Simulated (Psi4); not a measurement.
C2F3 (SMILES F[C]=C(F)F), doublet, geometry from GFN2-xTB. Base run: TPSS/6-31G* in Psi4.

Psi4 was given this input:
```
memory 2 GB

molecule {
0 2
C    -0.02097005    0.18801536    0.95068298
C     0.00630951    0.22182388   -0.35025560
F    -0.03482227   -0.77428364    1.82927975
F     0.01570563    1.33880864   -1.05329788
F     0.02889033   -0.83775117   -1.17626680
}

set {
  basis 6-31g*
  reference uks
}

energy('tpss')
print_variables()
```

The base run was repeated with changes; each row names its change, and settings that it needs were set with it.

```
change                         ΔE vs base (eV)  <S^2>  SCF cycles  dipole (D)        outcome
-----------------------------  ---------------  -----  ----------  ----------  -------------
base                                      0.00  0.759          11        0.41      converged
charge = 2; multiplicity = 2               ___    ___          13           -      converged
charge = -1; multiplicity = 1            -0.19  0.000          10           -      converged
charge = 1; multiplicity = 3              9.87  2.004          11           -      converged
charge = 0; multiplicity = 6             15.52  8.756          16        1.00      converged
charge = 1; multiplicity = 1                 -      -           -           -  not converged
charge = 0; multiplicity = 4              4.70  3.757          10        0.55      converged
```

### Question
Some entries are withheld; supply them.

### Answer

- charge = 2; multiplicity = 2, ΔE vs base (eV): 29.70
- charge = 2; multiplicity = 2, <S^2>: 0.769

Open shells are given as the SCF converged; they aren't shown to be the lowest states, and a large step between rows can be another state.

All states are at the same geometry, so the differences are vertical. Another spin state of an ion may lie lower. Anions depend strongly on diffuse functions, and one that lies above the neutral species isn't bound at this level. A row whose <S^2> is well above S(S+1) is a mixture of spin states.
